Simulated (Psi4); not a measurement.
# C2H3Al (AlH2(CCH)): B3LYP/6-31G(d) (Cartesian functions)

Aim: the vertical singlet–triplet gap of C2H3Al (AlH2(CCH)) at B3LYP/6-31G* (Cartesian functions), from 2 runs. 

The calculation is run with Psi4 1.11.

## 1. Starting point

C2H3Al has 6 atoms, charge 0, and is taken as a singlet. SMILES: `[H][Al]([H])[C]#C`. The shape comes from GFN2-xTB, which is rough for such elements, and wasn't checked as a minimum.

Bond lengths: Al1–C4 1.944 Å, C4–C5 1.214 Å, Al1–H2 1.550 Å, Al1–H3 1.551 Å, C5–H6 1.056 Å. Angles: Al1–C4–C5 179.8°, H2–Al1–C4 122.5°, H3–Al1–C4 122.6°, C4–C5–H6 179.9°, H2–Al1–H3 114.9°.

## 2. Energy and forces at B3LYP/6-31G(d) (Cartesian functions)

input.inp

```
memory 1.6 GB

molecule {
  Al
  H 1 1.549986
  H 1 1.550589 2 114.9433
  C 1 1.943607 2 122.45081 3 -179.99638
  C 4 1.213785 2 154.60146 1 -179.58102
  H 5 1.055997 2 161.61131 1 -179.81127
  symmetry c1
}

set globals {
  basis                6-31G*
  reference            rks
  puream               false
  e_convergence        1e-09
  d_convergence        1e-08
  scf_type             pk
  dft_radial_points    99
  dft_spherical_points 590
}

E, wfn = gradient('b3lyp', return_wfn=True)
oeprop(wfn, 'QUADRUPOLE', 'MAYER_INDICES', 'DIPOLE', title='B3LYP')
```

Launch:

```
psi4 input.inp input.out -n 1
```

input.out, cut to the lines that bear on the results:

```text
[...]
  Running in c1 symmetry.
[...]
  Nuclear repulsion =   68.903999776577450
[...]
  Multiplicity = 1
[...]
  Nalpha       = 14
  Nbeta        = 14
[...]
    Number of basis functions: 55
[...]
   @RKS iter   1:  -320.18060695318866   -5.89145e-01   1.02688e-02 DIIS/ADIIS
[...]
   @RKS iter  11:  -320.37117550325189    2.27374e-13   1.37922e-09 DIIS
[...]
    Orbital Energies [Eh]
    ---------------------
    Doubly Occupied:
       1A    -56.056209     2A    -10.194778     3A    -10.171869
       4A     -4.145449     5A     -2.703563     6A     -2.695326
       7A     -2.695211     8A     -0.738081     9A     -0.547372
      10A     -0.445998    11A     -0.352132    12A     -0.312849
      13A     -0.286456    14A     -0.276816
[...]
  @RKS Final Energy:  -320.37117550325189
   => Energetics <=
    Nuclear Repulsion Energy =             68.9039997765774501
    One-Electron Energy =                -577.6482136362284336
    Two-Electron Energy =                 213.0363437259527473
    DFT Exchange-Correlation Energy =     -24.6633053695536972
    Empirical Dispersion Energy =           0.0000000000000000
    VV10 Nonlocal Energy =                  0.0000000000000000
    Total Energy =                       -320.3711755032519477
[...]
  -Total Gradient:
     Atom            X                  Y                   Z
    ------   -----------------  -----------------  -----------------
       1       -0.000027890003     0.012735173840     0.008249531142
       2        0.000001360775     0.004896642422    -0.010152342325
       3        0.000001383529    -0.006945640105     0.008688930010
       4        0.000034211763    -0.019721916240    -0.012486771375
       5       -0.000036728973     0.000475444642     0.000227876524
       6        0.000027646747     0.008561245800     0.005473428644
[...]
 Multipole Moments:
 ------------------------------------------------------------------------------------
     Multipole            Electronic (a.u.)      Nuclear  (a.u.)        Total (a.u.)
 ------------------------------------------------------------------------------------
 L = 1.  Multiply by 2.5417464519 to convert [e a0] to [Debye]
 Dipole X            :          0.0029065           -0.0040711           -0.0011646
 Dipole Y            :         -0.1369365           -0.1399540           -0.2768906
 Dipole Z            :         -0.0948903           -0.0796135           -0.1745037
 Magnitude           :                                                    0.3272939
 L = 2.  Multiply by 1.3450342976 to convert [e a0^2] to [Debye ang]
 Quadrupole XX       :        -17.0126743            0.0003643          -17.0123100
 Quadrupole XY       :         -0.1928930            0.2019596            0.0090666
[...]
```

Wall time 7.2 s (1 thread of Intel Xeon Platinum 8488C (Sapphire Rapids), shared host); peak memory 0.7 GiB.

## 3. The triplet, same level

job.json

```json
{
  "schema_name": "qcschema_input",
  "schema_version": 1,
  "molecule": {
    "schema_name": "qcschema_molecule",
    "schema_version": 2,
    "symbols": ["Al", "H", "H", "C", "C", "H"],
    "geometry": [1.20318862, 2.08637103, 0.01562804, 4.12837128, 2.20791821, 0.10431288, -0.14040665, 4.68958215, -0.04801794, -0.63725344, -1.09199714, -0.01324698, -1.78114246, -3.08010241, -0.02388614, -2.77277625, -4.81179073, -0.03478986],
    "molecular_charge": 0,
    "molecular_multiplicity": 3,
    "fix_symmetry": "c1"
  },
  "driver": "gradient",
  "model": {
    "method": "b3lyp",
    "basis": "6-31G*"
  },
  "keywords": {
    "reference": "uks",
    "puream": false,
    "e_convergence": 1e-09,
    "d_convergence": 1e-08,
    "scf_type": "pk",
    "dft_radial_points": 99,
    "dft_spherical_points": 590,
    "maxiter": 200
  }
}
```

Launch:

```
psi4 --qcschema job.json -n 1 --memory 1600MB
```

stdout, cut to the lines that bear on the results:

```text
[...]
  Running in c1 symmetry.
[...]
  Nuclear repulsion =   68.903994332783839
[...]
  Multiplicity = 3
[...]
  Nalpha       = 15
  Nbeta        = 13
[...]
    Number of basis functions: 55
[...]
   @UKS iter   1:  -319.80208476190859   -2.10623e-01   1.34620e-02 ADIIS/DIIS
[...]
   @UKS iter  17:  -320.20906943082724   -3.97904e-12   7.30160e-09 DIIS
[...]
   @S^2 Observed:                2.010581706E+00
[...]
  @UKS Final Energy:  -320.20906943082724
   => Energetics <=
    Nuclear Repulsion Energy =             68.9039943327838387
    One-Electron Energy =                -577.1238922722986899
    Two-Electron Energy =                 212.6137605585815891
    DFT Exchange-Correlation Energy =     -24.6029320498939725
    Empirical Dispersion Energy =           0.0000000000000000
    VV10 Nonlocal Energy =                  0.0000000000000000
    Total Energy =                       -320.2090694308272418
[...]
 Multipole Moments:
 ------------------------------------------------------------------------------------
     Multipole            Electronic (a.u.)      Nuclear  (a.u.)        Total (a.u.)
 ------------------------------------------------------------------------------------
 L = 1.  Multiply by 2.5417464519 to convert [e a0] to [Debye]
 Dipole X            :         -0.4634798           -0.0738648           -0.5373446
 Dipole Y            :         -0.7889861           -0.1430968           -0.9320829
 Dipole Z            :         -0.0097411            0.0030403           -0.0067008
 Magnitude           :                                                    1.0759009
[...]
  -Total Gradient:
     Atom            X                  Y                   Z
    ------   -----------------  -----------------  -----------------
       1        0.015037053705     0.025536288847     0.000242794071
       2       -0.017512985702     0.001735913745    -0.000531417818
       3        0.010095587928    -0.014173626220     0.000452760115
       4       -0.051570986115    -0.089487669733    -0.000659338158
       5        0.038875229975     0.067668021908     0.000423203251
       6        0.005076855634     0.008722293671     0.000072028421
[...]
```

The result, in JSON:

```text
{
 "driver": "gradient",
 "model": {
  "method": "b3lyp",
  "basis": "6-31G*"
 },
 "success": true,
 "return_result": [0.015037053705075486, 0.02553628884721354, 0.00024279407070605923, -0.017512985701726366, 0.0017359137454248368, -0.0005314178176024369, 0.010095587928314269, -0.014173626219557381, 0.0004527601150188399, -0.05157098611525976, -0.08948766973264358, -0.0006593381579332157, 0.03887522997506403, 0.06766802190814308, 0.00042320325117245684, 0.0050768556342560694, 0.008722293670719389, 7.202842068065158e-05],
 "properties": {
  "calcinfo_nbasis": 55,
  "calcinfo_nmo": 55,
  "calcinfo_nalpha": 15,
  "calcinfo_nbeta": 13,
  "calcinfo_natom": 6,
  "nuclear_repulsion_energy": 68.90399433278384,
  "return_energy": -320.20906943082724,
  "return_gradient": [0.015037053705075486, 0.02553628884721354, 0.00024279407070605923, -0.017512985701726366, 0.0017359137454248368, -0.0005314178176024369, 0.010095587928314269, -0.014173626219557381, 0.0004527601150188399, -0.05157098611525976, -0.08948766973264358, -0.0006593381579332157, 0.03887522997506403, 0.06766802190814308, 0.00042320325117245684, 0.0050768556342560694, 0.008722293670719389, 7.202842068065158e-05],
  "scf_one_electron_energy": -577.1238922722987,
  "scf_two_electron_energy": 212.6137605585816,
  "scf_xc_energy": -24.602932049893973,
  "scf_dipole_moment": [-0.5373445610211324, -0.9320829391768582, -0.006700842167244623],
  "scf_total_energy": -320.20906943082724,
  "scf_total_gradient": [0.015037053705075486, 0.02553628884721354, 0.00024279407070605923, -0.017512985701726366, 0.0017359137454248368, -0.0005314178176024369, 0.010095587928314269, -0.014173626219557381, 0.0004527601150188399, -0.05157098611525976, -0.08948766973264358, -0.0006593381579332157, 0.03887522997506403, 0.06766802190814308, 0.00042320325117245684, 0.0050768556342560694, 0.008722293670719389, 7.202842068065158e-05],
  "scf_iterations": 17
 }
}
```

Wall time 14 s (1 thread of Intel Xeon Platinum 8488C (Sapphire Rapids), shared host); peak memory 0.7 GiB.

## 4. What came out

At B3LYP/6-31G* (Cartesian functions):

| quantity | value |
| --- | --- |
| singlet: total energy | -320.37118 Eh |
| singlet: dipole moment | 0.83 D |
| singlet: HOMO energy | -7.53 eV |
| singlet: LUMO energy | -1.94 eV |
| singlet: HOMO–LUMO gap | 5.59 eV |
| singlet: largest force on an atom | 1.200 eV/Å |
| triplet: total energy | -320.20907 Eh |
| triplet: dipole moment | 2.73 D |
| triplet: HOMO energy (highest over α and β) | -3.49 eV |
| triplet: ⟨S²⟩ | 2.011 |
| triplet: largest force on an atom | 5.311 eV/Å |
| vertical energy of the triplet above the singlet | 4.411 eV |

At this shape the triplet lies 4.41 eV (426 kJ/mol) above the singlet. The largest force (singlet) is 1.20 eV/Å: the shape isn't a stationary point for this species at this level.
